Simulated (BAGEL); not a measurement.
# O3 (ozone) at RI-MP2/def2-TZVPP (density fitting with qzvpp-jkfit)

What is the energy change on altering one bond length of O3 (ozone) at RI-MP2/def2-TZVPP (density fitting with qzvpp-jkfit)? 

Program for the calculation: BAGEL 1.2.2.

9 further runs of the same task are left out: 3 that didn't finish, 6 set aside as unsound or not needed.

## Step 1: The system as given

O3: 3 atoms, total charge 0, spin state singlet. SMILES: `O=[O+][O-]`. Geometry: relaxed at PBE0-D4/def2-TZVP.

Bond lengths: O1–O2 1.238 Å, O2–O3 1.238 Å. Angles: O1–O2–O3 118.4°.

## Step 2: A single-point energy at RI-MP2/def2-TZVPP (density fitting with qzvpp-jkfit)

File job.json:

```json
{ "bagel": [

{
  "title": "molecule",
  "basis": "tzvpp",
  "df_basis": "qzvpp-jkfit",
  "angstrom": true,
  "geometry": [
    { "atom": "O", "xyz": [    0.848700,   -0.535900,    0.409500 ] },
    { "atom": "O", "xyz": [   -0.228900,   -0.317600,   -0.159400 ] },
    { "atom": "O", "xyz": [   -0.619800,    0.853500,   -0.250100 ] }
  ]
},
{ "title": "hf" },
{ "title": "mp2", "ncore": 3 }

]}
```

Started as:

```bash
$ BAGEL_NUM_THREADS=1 BAGEL job.json > job.out
```

Log:

```text
* using 1 threads per process

  ===============================================================
  ===============================================================

  *** Geometry ***

  { "atom" : "O", "xyz" : [      1.603811,     -1.012704,      0.773843 ] },
  { "atom" : "O", "xyz" : [     -0.432558,     -0.600177,     -0.301222 ] },
  { "atom" : "O", "xyz" : [     -1.171252,      1.612881,     -0.472621 ] },

  Number of auxiliary basis functions:      231

  Since a DF basis is specified, we compute 2- and 3-index integrals:
    o Being stored without compression. Storage requirement is 0.016 GB

  Number of basis functions:       93
  Number of electrons      :       24

    * METHOD: MOLECULE                             0.08

  *** RHF ***

  === Nuclear Repulsion ===
    70.6416483284

      * DIIS with orbital gradients will be used.

  === RHF iteration (tzvpp) ===
      0       -224.23272610          0.02110874           0.02
      1       -224.28315645          0.01797201           0.02
      2       -224.35995537          0.00215348           0.02
      3       -224.36222981          0.00063474           0.03
      4       -224.36256846          0.00022607           0.03
      5       -224.36262911          0.00010582           0.03
      6       -224.36264183          0.00003522           0.02
      7       -224.36264328          0.00001001           0.02
      8       -224.36264339          0.00000505           0.02
      9       -224.36264340          0.00000191           0.02
     10       -224.36264340          0.00000065           0.02
     11       -224.36264340          0.00000044           0.02
     12       -224.36264340          0.00000013           0.02
     13       -224.36264340          0.00000004           0.03
     14       -224.36264340          0.00000002           0.03
     15       -224.36264340          0.00000001           0.03
    * SCF iteration converged.

    * Permanent dipole moment:
           (    0.181310,     0.251530,     0.126256) a.u.

    * METHOD: HF                                   0.45

  *** RHF ***

  === Nuclear Repulsion ===
    70.6416483284

      * DIIS with orbital gradients will be used.

  === RHF iteration (tzvpp) ===
      0       -224.36264340          0.00000001           0.03
    * SCF iteration converged.

    * Permanent dipole moment:
           (    0.181311,     0.251530,     0.126256) a.u.

  === DF-MP2 calculation ===

    * freezing 3 orbitals
    * 3-index integral transformation done
    * assembly done

      MP2 correlation energy:   -0.7607054757      0.02

      MP2 total energy:       -225.1233488773

    * METHOD: MP2                                  0.09

  ===============================================================
```

Wall time 0.95 s (1 thread of Intel Xeon Platinum 8488C (Sapphire Rapids), shared host); peak memory 0.079 GiB.

## Step 3: The distorted shape

File input.json:

```json
{ "bagel" : [

{
  "title" : "molecule",
  "basis" : "tzvpp",
  "df_basis" : "qzvpp-jkfit",
  "angstrom" : true,
  "geometry" : [
    { "atom" : "O", "xyz" : [       1.317788,      -1.941243,       0.518342 ] },
    { "atom" : "O", "xyz" : [       0.240188,      -1.722943,      -0.050558 ] },
    { "atom" : "O", "xyz" : [      -0.619800,       0.853500,      -0.250100 ] }
  ]
},

{
  "title" : "hf"
},

{
  "title" : "mp2",
  "ncore" : 3
}

]}
```

Started as:

```bash
$ BAGEL_NUM_THREADS=1 BAGEL input.json > input.out
```

Log:

```text
* using 1 threads per process

  ===============================================================
  ===============================================================

  *** Geometry ***

  { "atom" : "O", "xyz" : [      2.490258,     -3.668418,      0.979524 ] },
  { "atom" : "O", "xyz" : [      0.453890,     -3.255890,     -0.095541 ] },
  { "atom" : "O", "xyz" : [     -1.171252,      1.612881,     -0.472621 ] },

  Number of auxiliary basis functions:      231

  Since a DF basis is specified, we compute 2- and 3-index integrals:
    o Being stored without compression. Storage requirement is 0.016 GB

  Number of basis functions:       93
  Number of electrons      :       24

    * METHOD: MOLECULE                             0.09

  *** RHF ***

  === Nuclear Repulsion ===
    49.5067810838

      * DIIS with orbital gradients will be used.

  === RHF iteration (tzvpp) ===
      0       -222.65171220          0.03707024           0.02
      1       -213.65921923          0.08806090           0.02
      2       -223.92742514          0.01028926           0.02
      3       -223.98527356          0.01421888           0.02
      4       -223.98840557          0.01411182           0.02
      5       -224.19354446          0.00714850           0.02
      6       -224.26071834          0.00451231           0.02
      7       -224.27920944          0.00079296           0.02
      8       -224.28004872          0.00013169           0.02
      9       -224.28006299          0.00004332           0.02
     10       -224.28006458          0.00002055           0.02
     11       -224.28006487          0.00000982           0.02
     12       -224.28006498          0.00000659           0.03
     13       -224.28006504          0.00000540           0.03
     14       -224.28006510          0.00000487           0.03
     15       -224.28006518          0.00000467           0.03
     16       -224.28006525          0.00000461           0.03
     17       -224.28006542          0.00000450           0.03
     18       -224.28006584          0.00000428           0.03
     19       -224.28006682          0.00000366           0.03
     20       -224.28006785          0.00000260           0.03
     21       -224.28006850          0.00000154           0.03
     22       -224.28006860          0.00000070           0.03
     23       -224.28006863          0.00000033           0.03
     24       -224.28006863          0.00000018           0.03
     25       -224.28006863          0.00000008           0.03
     26       -224.28006863          0.00000005           0.03
     27       -224.28006863          0.00000003           0.03
     28       -224.28006863          0.00000001           0.03
     29       -224.28006863          0.00000000           0.03
    * SCF iteration converged.

    * Permanent dipole moment:
           (   -0.051141,     0.061001,    -0.021634) a.u.

    * METHOD: HF                                   0.79

  *** RHF ***

  === Nuclear Repulsion ===
    49.5067810838

      * DIIS with orbital gradients will be used.

  === RHF iteration (tzvpp) ===
      0       -224.28006863          0.00000000           0.02
    * SCF iteration converged.

    * Permanent dipole moment:
           (   -0.051141,     0.061001,    -0.021634) a.u.

  === DF-MP2 calculation ===

    * freezing 3 orbitals
    * 3-index integral transformation done
    * assembly done

      MP2 correlation energy:   -0.6432149781      0.02

      MP2 total energy:       -224.9232836076

    * METHOD: MP2                                  0.08

  ===============================================================
```

Wall time 1.3 s (1 thread of Intel Xeon Platinum 8488C (Sapphire Rapids), shared host); peak memory 0.079 GiB.

## Step 4: Summary of results

At RI-MP2/def2-TZVPP (density fitting with qzvpp-jkfit), 3 core orbitals frozen:

| quantity | value |
| --- | --- |
| first shape: total energy | -225.12335 Eh |
| first shape: correlation energy (3 core orbitals frozen) | -760.7 mEh |
| distorted shape: total energy | -224.92328 Eh |
| distorted shape: correlation energy (3 core orbitals frozen) | -643.2 mEh |
| energy change with the O2–O3 bond stretched from 1.238 to 2.724 Å | 5.444 eV |

What this shows: With the O2–O3 bond stretched from 1.238 to 2.724 Å the energy rises by 5.44 eV (126 kcal/mol). The first shape isn't relaxed at this level, so the change isn't measured from a minimum. A restricted reference can't describe the breaking bond well at this length.
